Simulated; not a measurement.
The gradient vanishes at this geometry of PH3.

```xyz
4

P      0.0000     0.0000     0.0000
H      1.3877     0.0000     0.0000
H     -0.6939     1.2018     0.0000
H     -0.6939    -1.2018     0.0000
```
Charge 0, spin multiplicity 1.

Is this stationary point a minimum or a saddle point for frozen-core CCSD(T)/6-31G*, restricted? Give the evidence from the Hessian.

First-order saddle, 1149i cm⁻¹. Harmonic wavenumbers (cm⁻¹): 1149i, 1022, 1022, 2623, 2704, 2704. The lowest imaginary mode moves mainly H2, H3, H4. Stepping along it and relaxing lowers the energy by 36.3 kcal/mol: the bonds are kept, in a shape that is pyramidal, angles summing to 282° (that point against this one: sorted bond angles differing by up to 26°), and the point group is then C3v (minimum).
